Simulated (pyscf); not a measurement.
H₂O + H₂N–Si(F)(F)–F -> HO–Si(F)(F)–F + NH₃ (four-centre exchange; singlet surface; H–O, N–Si broken, O–Si, H–N formed). Structures and frequencies: ωB97X-D3(BJ)/def2-SVP in PySCF. Energies in kJ/mol from the separated reactants.

```
level                   barrier  reaction energy
----------------------  -------  ---------------
ωB97X-D3(BJ)/def2-TZVP        …                …
PBE/def2-TZVP              46.0            -40.8
B3LYP-D3(BJ)/def2-TZVP     64.0            -41.5
PBE0-D3(BJ)/def2-TZVP      50.7            -38.8
M06-2X/def2-TZVP              …            -41.9
ωB97M-D3(BJ)/def2-TZVP     61.9            -40.7
```

Problem. Fill in the missing entries.

Solution. 
- ωB97X-D3(BJ)/def2-TZVP, barrier: 60.7
- ωB97X-D3(BJ)/def2-TZVP, reaction energy: -38.7
- M06-2X/def2-TZVP, barrier: 56.5

The functionals in the table span 18.0 kJ/mol in this barrier, from PBE to B3LYP-D3(BJ). On the reactant side the descent ends in a complex, 29.2 kJ/mol under the separated species and 89.9 kJ/mol under the saddle at ωB97X-D3(BJ)/def2-TZVP. On the product side the descent ends in an adduct with a N–Si contact, 51.4 kJ/mol under the separated species and 150.8 kJ/mol under the saddle at ωB97X-D3(BJ)/def2-TZVP. What is counted as broken (N–Si) persists as a longer contact in the product adduct; parting that adduct is a step of its own. This is the saddle that the search found; another between the same sides may lie lower.
